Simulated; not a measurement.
Lattice constants (Å) in related cells

A. NbC (rock salt, Fm-3m)
B. TaC (rock salt, Fm-3m)
C. HfC (rock salt, Fm-3m)

Plane-wave PAW calculations with the program, its default PAW set. Each column's cells are at rest at that level. No structure search was made; lower ones may exist. Distinct lengths of the conventional cell; for sheets those of the run's cell.

| cell | PBE | r2SCAN (own geometry) |
|---|---|---|
| A | 4.485 | 4.482 |
| B | 4.476 | 4.462 |
| C | 4.652 | 4.641 |

With PBE the first length is lowest for B and highest for C. With r2SCAN (own geometry) the first length is lowest for B and highest for C.
